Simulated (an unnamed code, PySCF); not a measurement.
Stretching the P1–H2 bond in PH3 (SMILES P) (multiplicity 1 held, fragments rigid). Energies count from the point at 1.419 Å.
Geometry at that point (charge 0, multiplicity 1):
```xyz
4

P     -0.00103     0.00010     0.12823
H     -0.48091     1.08788    -0.64594
H      1.19075    -0.12374    -0.63151
H     -0.69435    -0.96568    -0.64601
```

R- and RO- levels are restricted; in cc, def2 and unpolarised 6-31G sets they are followed outwards from rest. U- levels take the lowest unrestricted solution at each point, which mixes spins at long bonds. Active spaces are followed from a long bond inwards. Levels need not reach the same state.

Frozen-core correlation. Rows in 6-31G* carry no dispersion term and start afresh at each structure (6-31G* with six Cartesian d functions).

The values were computed with the unnamed code; PySCF for 6-31G* rows. Each number belongs to the level named beside it.

```tsv
level	energy at R = 4.540 Å (kJ/mol)
U-HF/6-31G*	261.4
U-HF/cc-pV(T+d)Z	265.7
R-PBE/cc-pV(T+d)Z	484.4
U-PBE/cc-pV(T+d)Z	355.0
R-r2SCAN/cc-pV(T+d)Z	___
R-MP2/cc-pV(T+d)Z	485.5
R-SCS-MP2/cc-pV(T+d)Z	___
U-CCSD/cc-pV(T+d)Z	356.1
FIC-NEVPT4(SD) on CASSCF(2,2)/cc-pV(T+d)Z	352.7
```

Problem. What belongs in the gaps?

Solution. 
- R-r2SCAN/cc-pV(T+d)Z, energy at R = 4.540 Å (kJ/mol): 520.4
- R-SCS-MP2/cc-pV(T+d)Z, energy at R = 4.540 Å (kJ/mol): 440.2

Doubts at one or more of the structures used: a spin-contaminated determinant (U-HF/6-31G*, U-HF/cc-pV(T+d)Z, U-PBE/cc-pV(T+d)Z, U-CCSD/cc-pV(T+d)Z); a restricted determinant that unrestricted orbitals would lower (R-PBE/cc-pV(T+d)Z, R-r2SCAN/cc-pV(T+d)Z, R-MP2/cc-pV(T+d)Z, R-SCS-MP2/cc-pV(T+d)Z).
